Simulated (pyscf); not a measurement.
PySCF, gas phase, ωB97X-D3(BJ)/def2-SVP geometries.

**Question.** H₃Si–AsH₂ + gallane (GaH₃) → H₃Si–AsH–GaH₂ + hydrogen (H₂)
Surface: singlet. Broken: As–H, Ga–H. Formed: As–Ga, H–H. Give ΔE‡ and ΔE from ωB97M-D3(BJ)/def2-TZVP, relative to the separated reactants.

**Answer.** ΔE‡ = 75.0 kJ/mol, ΔE = -47.0 kJ/mol. Zero-point energy shifts the barrier by +5.1 kJ/mol. It is a four-centre exchange, with an imaginary mode of 1267i cm⁻¹. On the reactant side the descent ends in a complex, 27.4 kJ/mol under the separated species and 78.2 kJ/mol under the saddle at ωB97X-D3(BJ)/def2-TZVP. At the saddle there is also a short Ga–H contact that neither side keeps. At ωB97X-D3(BJ)/def2-TZVP the barrier from the zero used here is 50.9 kJ/mol. H₃Si–AsH–GaH₂ is sharply bent at As, which brings Ga and Si close together without a regular bond between them. This is the saddle that the search found; another between the same sides may lie lower. Elements up to Kr have no core potential and no relativistic terms here.
